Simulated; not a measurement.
`N=[CH][AlH2]` + `CCl` → `N=CCCl` + `[AlH3]`  (formal exchange of groups at a C–Al bond)

Computed with an electronic-structure code on PBE0-D4/def2-TZVP structures; ΔE is electronic, products minus reactants. CBS: MP2 limit from def2 TZ/QZ plus the TZ coupled-cluster correction, frozen cores. This one scheme is used for every species. DFT in def2-TZVPP. B3LYP here is the variant with VWN-RPA as its local correlation; programs differ in this. Each species was taken in one conformer, which may not be the lowest.

| level | ΔE (kJ/mol) |
| --- | --- |
| r2SCAN-D4 | 2.8 |
| r2SCANh-D4 | 2.7 |
| B2PLYP | 9.0 |
| PBE | 5.6 |
| revPBE | 11.3 |
| B3LYP | 11.2 |
| r2SCANh | 3.4 |
| MP2/CBS(def2) | 5.6 |

(1) What does CCSD(T)/CBS give? (Estimate.)

Largest T1 diagnostic among the species: 0.012.

Results:

(1) The calculation gave: +8.0 kJ/mol. The listed levels differ from it by -5.2, -5.3, 1.0, -2.4, 3.3, 3.2, -4.6, -2.4 kJ/mol.

At CCSD(T), def2-SVP lies −8.7 kJ/mol from the extrapolated value and def2-TZVPP −1.6 kJ/mol. From BLYP to BHLYP (50 % exact exchange), in def2-TZVPP and without D4, ΔE moves by −5.5 kJ/mol. Leaving LDA and LC-ωPBE aside and taking each functional with its dispersion term where it has one, the values, not all of them listed here, spread over 14.4 kJ/mol, from B97M-V to B2PLYP. LDA lies −17.1 kJ/mol from PBE without D4.

CCSD(T)/CBS has its own doubt, a few kJ/mol and more with outer-core shells, so smaller differences from it don't rank the levels.

Wall times of runs on species here (4 to 8 atoms): CCSD(T)/def2-SVP single point (4 runs), 0.15 to 2.1 s each; r2SCANh-D4/def2-TZVPP single point (4 runs), 0.7 to 4.8 s each; B97M-V/def2-TZVPP single point (4 runs), 1 to 9.5 s each; PBE0-D4/def2-TZVP vibrational analysis (4 runs), 6 to 96 s each. They ran on 2 threads of Arm Neoverse V1 or Arm Neoverse V2 (where recorded). Some hosts were shared with other jobs. The program was a development build.
